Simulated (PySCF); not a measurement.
# Worked example for fluoroform: deprotonation at atom C2

Structure: `FC(F)F` (CHF3). Atom numbers as in the mapped SMILES `[F:1][CH:2]([F:3])[F:4]`.

These are calculated values, PBE0-D3(BJ)/ma-def2-TZVP in PySCF (grid level 2) at geometries from PBE0-D3(BJ)/ma-def2-SVP. Thermal corrections: PBE0-D3(BJ)/ma-def2-SVP frequencies, unscaled, ideal gas at 298.15 K and 1 bar, quasi-RRHO entropy.

Step: `FC(F)F` → `F[C-](F)F` + H⁺.

| species | charge | multiplicity | E / Eh |
| --- | --- | --- | --- |
| `FC(F)F` | 0 | 1 | -338.068562 |
| `F[C-](F)F` | -1 | 1 | -337.447403 |

Thermal terms, products less reactant: Δ(H − E) = -35.16 kJ/mol, Δ(G − E) = -68.45 kJ/mol (the bare proton has no electronic energy, H = 5/2 RT). 1 Eh = 2625.50 kJ/mol.

Q: What are ΔE, ΔH and ΔG of this step?

A: ΔE = 0.621159 Eh = 1630.85 kJ/mol; ΔH = 1595.7 kJ/mol; ΔG = 1562.4 kJ/mol, all in the gas phase at 298.15 K and 1 bar. The digits show the arithmetic; the method itself can be off by 10 kJ/mol or more. The Active Thermochemical Tables (1.112) give ΔH = 1585.4 kJ/mol.

Run times: 3 timed runs behind this (inputs of 4 to 5 atoms) needed 3 to 60 s of wall time each, on one thread of Arm Neoverse V1. The hosts were shared, so the times are rough.
